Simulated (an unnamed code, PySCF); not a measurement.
Complex: H2O (SMILES O) (first 3 atoms) with C2H2 (SMILES C#C); geometry from B3LYP-D3(BJ)/def2-TZVP, rigid monomers moved along the line of their centres of mass till O1···H6 is 3.88 Å.
(charge 0, multiplicity 1):
```xyz
7

O      0.0845    -0.3113    -0.1099
H      0.9437    -0.1383    -0.5090
H     -0.5401     0.2448    -0.5874
C     -0.1234    -0.0243     4.8203
C     -0.1566     0.1212     6.0093
H     -0.0921    -0.1476     3.7583
H     -0.1872     0.2461     7.0639
```

Monomers are frozen at their geometry in the pair; levels with a basis set take the counterpoise correction.

Cores are frozen in the correlated methods. CBS: X⁻³ extrapolation of the correlation energy, Hartree–Fock from the larger set.

The values were computed with the unnamed code (Gaussian basis) for Hartree–Fock, density functionals and correlated methods; PySCF for the dispersion terms. Values without a source in brackets are computed.

PBE/def2-TZVPPD gives -2.8 kJ/mol for the interaction energy.

**Question.** Predict the shift from PBE, with its sign, for: PBE-D3(BJ)/def2-TZVPPD, r2SCAN/def2-TZVPPD, B3LYP/def2-TZVPPD, wB97M-V/def2-TZVPPD, MP2/CBS(aug-cc-pVDZ, aug-cc-pVTZ), CCSD(T)/CBS(aug-cc-pVDZ, aug-cc-pVTZ).

**Answer.** PBE-D3(BJ)/def2-TZVPPD -0.3; r2SCAN/def2-TZVPPD 0.0; B3LYP/def2-TZVPPD 0.3; wB97M-V/def2-TZVPPD -0.3; MP2/CBS(aug-cc-pVDZ, aug-cc-pVTZ) -0.2; CCSD(T)/CBS(aug-cc-pVDZ, aug-cc-pVTZ) -0.2 kJ/mol. 2 of 6 lie above PBE; the widest gap is to B3LYP/def2-TZVPPD.

The unnamed code is an electronic-structure program.
